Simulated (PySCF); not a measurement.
Electric field gradients and quadrupole coupling constants

Species: C4H7O (charge -1).
SMILES with atom numbers: `[CH2:1]=[C:2]([O-:3])[CH2:4][CH3:5]` (hydrogens: H6, H7 on C1; H8, H9 on C4; H10, H11, H12 on C5)

Geometry (PBE0-D3(BJ)/def2-SVP, Å), atoms numbered from 1 in this order:
```xyz
12
C4H7O angstrom
C     -1.3807    1.4807   -0.0490
C     -0.0864    0.9904   -0.1004
O      0.9966    1.5923    0.1371
C      0.0638   -0.4985   -0.5069
C      0.9710   -1.2351    0.4669
H     -1.5582    2.5310    0.2103
H     -2.2435    0.8483   -0.2821
H     -0.9159   -0.9983   -0.6052
H      0.5415   -0.5154   -1.5064
H      0.4706   -1.3770    1.4409
H      1.8493   -0.5905    0.6345
H      1.2995   -2.2252    0.1025
```

Field gradients from the PBE0/pcSseg-1 density (PySCF, non-relativistic), principal values in atomic units, ordered |Vxx| ≤ |Vyy| ≤ |Vzz|:

| atom | Vxx | Vyy | Vzz |
| --- | --- | --- | --- |
| O3 | 0.1366 | 1.1739 | -1.3105 |

**Question.** Find the asymmetry η = (Vxx − Vyy)/Vzz and the couplings χ = eQV/h (234.96 MHz × Q in barn × V in au), with Q(17O) = −0.0256 b.

**Answer.** 
| atom | environment | nucleus | η | χzz (MHz) | χxx (MHz) | χyy (MHz) |
| --- | --- | --- | --- | --- | --- | --- |
| O3 | enolate oxygen | 17O | 0.79 | 7.88 | -0.82 | -7.06 |

The tensor is traceless: Vxx + Vyy + Vzz = 0.

**Question.** What is Vzz at O3 in SI units (1 au = 9.71736 × 10²¹ V/m²)?

**Answer.** -1.3105 au = -12.735 × 10²¹ V/m².

**Question.** What couplings would deuterons (Q(2H) = 0.00286 b) have in place of the hydrogens, at this geometry?

**Answer.** 
| atom | bonded to | bond length (Å) | Vzz (au) | η | χzz (kHz) |
| --- | --- | --- | --- | --- | --- |
| H6 | C1 | 1.096 | 0.3254 | 0.13 | 219 |
| H7 | C1 | 1.095 | 0.3271 | 0.16 | 220 |
| H8 | C4 | 1.104 | 0.2919 | 0.02 | 196 |
| H9 | C4 | 1.108 | 0.2869 | 0.02 | 193 |
| H10 | C5 | 1.104 | 0.2933 | 0.02 | 197 |
| H11 | C5 | 1.102 | 0.2863 | 0.04 | 192 |
| H12 | C5 | 1.105 | 0.2950 | 0.02 | 198 |

One conformer (not necessarily the lowest) at the PBE0-D3(BJ)/def2-SVP geometry, without solvent, vibrations or thermal averaging. The pcSseg-1 basis has no diffuse functions, a weakness for an anion. The HOMO energy is positive at this level (+0.47 eV), so the outermost electrons may be held by the finite basis alone. These gradients aren't converged with respect to the basis.

Time and hardware: the PBE0/pcSseg-1 NMR shielding run behind this (12 atoms in its input) took 7.5 s of wall time on one thread (processor not recorded).
